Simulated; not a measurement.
## How the surface energy of the (100) face of fcc Sr moves with the method

No measured value is used here.

Question: Put these levels in order of the surface energy of the (100) face that they give for fcc Sr, smallest first: LDA, PBE, PBEsol.

Answer: PBE (0.35 J/m²), PBEsol (0.39 J/m²), LDA (0.42 J/m²)

Computed faces are unreconstructed. Each level is taken at its own relaxed cell. The program's density-functional and Hartree–Fock values are scalar-relativistic unless marked +SOC, with PAW data made under PBE.
